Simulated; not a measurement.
The input, for the program:

```yaml
crystal:
  periodic: [false, false, false]
  atoms:
    - {symbol: Si, position_ang: [0.000000, 0.000000, 0.000000]}
    - {symbol: Al, position_ang: [0.000000, 0.000000, 5.818386]}
basis:
  gaussian: {orbitals: def2-mTZVP}
total_charge: 1
magnetization: {spin_polarized: true, initial_magnetization: 2}
correlation: {method: ccsd_t, electrons: outside_noble_gas}
output: {forces: true}
```

```sh
$ dft run in.yaml --threads 1 --pin off --events-out ev --progress --plain --max-ram 2393MiB
```

(1) How does this run end?

Answers

(1) Converged. The input was made wrong on purpose (coordinates in the wrong unit), so the run isn't a sound calculation of what was asked.
```
373 factors; integrals over basis functions are off by at most 7.2e-4 eV
mean field evaluation 1: about -14435.8935 eV, gradient 5.2e0 eV
mean field evaluation 2: about -14435.8978 eV, gradient 5.3e0 eV
mean field evaluation 4: about -14436.1766 eV, gradient 4.3e-1 eV
mean field evaluation 8: about -14436.1795 eV, gradient 6.4e-4 eV
mean field evaluation 16: about -14435.6555 eV, gradient 5.6e0 eV
mean field evaluation 32: about -14436.0606 eV, gradient 1.1e-6 eV
mean field evaluation 64: about -14435.9100 eV, gradient 1.7e0 eV
mean field evaluation 96: about -14432.2051 eV, gradient 1.1e1 eV
mean field evaluation 128: about -14433.9391 eV, gradient 3.9e0 eV
mean field evaluation 160: about -14433.9754 eV, gradient 1.3e-1 eV
mean field evaluation 192: about -14433.9762 eV, gradient 6.2e-3 eV
mean field evaluation 224: about -14433.9734 eV, gradient 9.8e-3 eV
mean field evaluation 256: about -14434.0714 eV, gradient 7.9e-1 eV
mean field evaluation 288: about -14436.1795 eV, gradient 1.8e-2 eV
mean field evaluation 320: about -14434.3631 eV, gradient 1.6e0 eV
mean field evaluation 352: about -14433.9689 eV, gradient 4.9e-1 eV
mean field evaluation 384: about -14434.6370 eV, gradient 2.6e0 eV
mean field evaluation 416: about -14434.1132 eV, gradient 1.3e0 eV
mean field evaluation 448: about -14434.0356 eV, gradient 8.1e-1 eV
mean field evaluation 480: about -14433.9762 eV, gradient 4.0e-4 eV
mean field evaluation 512: about -14433.9617 eV, gradient 1.4e-1 eV
mean field -14436.17954463 eV, -530.5198130713 hartree, gradient 8.0e-6 eV, S^2 2.004818; 17 other end points of the search recorded, 0 dependent functions left out
determinant -14436.17954463 eV, -530.5198130713 hartree, with singles and doubles -14438.70667508 eV, -530.6126834022 hartree
determinant -14436.06055671 eV, -530.5154403457 hartree, with singles and doubles -14438.58911240 eV, -530.6083630536 hartree
determinant -14434.12639098 eV, -530.4443610663 hartree, with singles and doubles -14436.56004614 eV, -530.5337962439 hartree
determinant -14434.11045589 eV, -530.4437754624 hartree, with singles and doubles -14436.55455674 eV, -530.5335945122 hartree
determinant -14433.97811889 eV, -530.4389121674 hartree, with singles and doubles -14436.41064290 eV, -530.5283057759 hartree
determinant -14433.97620628 eV, -530.4388418803 hartree, with singles and doubles -14436.40745440 eV, -530.5281886009 hartree
determinant -14433.97337713 eV, -530.4387379109 hartree, with singles and doubles -14436.40847400 eV, -530.5282260704 hartree
determinant -14436.17954463 eV, -530.5198130713 hartree, with singles and doubles -14438.70626606 eV, -530.6126683709 hartree
determinant -14436.06055671 eV, -530.5154403457 hartree, with singles and doubles -14438.58934124 eV, -530.6083714632 hartree
10 core orbitals not correlated: weight in the atoms' cores, before any rotation towards them, 1.000 or more for the frozen orbitals, at most 0.000 for the correlated occupied ones
reference -14436.17954463 eV, -530.5198130713 hartree; 4, 2 occupied and 30, 32 virtual orbitals, 373 factors
second order -1.74846444 eV of doubles, -0.00000000 eV of singles
cycle   1  -2.52672093 eV  change    4.9e-7 eV  update   2.4e-6
cycle   2  -2.52672028 eV  change    6.5e-7 eV  update   1.5e-6
cycle   3  -2.52671970 eV  change    5.9e-7 eV  update   9.4e-7
cycle   4  -2.52671974 eV  change   -4.8e-8 eV  update   2.9e-7
cycle   5  -2.52671996 eV  change   -2.2e-7 eV  update   1.6e-7
cycle   6  -2.52672007 eV  change   -1.1e-7 eV  update   6.9e-8
cycle   7  -2.52672004 eV  change    2.9e-8 eV  update   4.5e-8
perturbative correction -0.02295606 eV, -0.0008436196 hartree
the calculation of the forces begins
Total energy: -14438.72922073 eV, -530.6135119396 hartree
Atom 0 at     0.000000     0.000000     0.000000 Å, force    -0.000000     0.000000     0.055026 eV/Å
Atom 1 at     0.000000     0.000000     5.818386 Å, force     0.000000    -0.000000    -0.055026 eV/Å
Dipole moment:    -0.000000     0.000000     2.875176 e Å
```

The CCSD(T)/def2-mTZVP run behind this (2 atoms in its input) took 4.8 s on one thread of AMD EPYC 7B13. The host was shared, and the program was a development build.
